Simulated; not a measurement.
# Match the barriers

Saddle point of C2H3ClF2, singlet (C₂H₃ClF₂ (FCC(F)Cl) → C₂H₂F₂ (FC=CF) + HCl; bonds formed: Cl1–H8; bonds broken: Cl1–C2, C5–H8), PBE0-D4/def2-TZVP structure:

Cl1  (-1.392, -1.762, 0.296)
C2  (-0.220, 0.336, -0.682)
F3  (0.199, -0.183, -1.781)
H4  (-1.197, 0.806, -0.715)
C5  (0.608, 0.295, 0.451)
F6  (0.294, 1.177, 1.425)
H7  (1.675, 0.139, 0.309)
H8  (0.033, -0.808, 0.697)
(Å)

Computed with an electronic-structure code (basis: def2-TZVPP, with def2-QZVPP for the basis limit); correlated methods freeze the cores. Extrapolation: Hartree–Fock as exp(−7.88 √X), correlation as X^−2.97. Four methods, as single points on the PBE0-D4 structures, gave these electronic barriers from the start structure: 229.5, 250.7, 290.0, 315.8 kJ/mol.

(1) The methods were, in alphabetical order, BHLYP-D4, BLYP-D4, HF, r2SCAN-D4. Which gave which? (Judge from chemistry; the calculation decides.)

The T1 diagnostic stays at or below 0.022.

Answers

(1) Computed: BLYP-D4 229.5; r2SCAN-D4 250.7; BHLYP-D4 290.0; HF 315.8 kJ/mol. For comparison, CCSD(T) at an estimated basis limit (MP2 extrapolated from triple and quadruple zeta, plus CCSD(T) − MP2 in triple zeta) gives 289.0 kJ/mol.

For scale, one of the runs: CCSD(T)/def2-TZVPP, 208 basis functions (an equivalent command: `dft run in.yaml --threads 4`). Hardware: 4 CPU threads, shared host. Wall time 86 s; peak host memory 3 GiB.
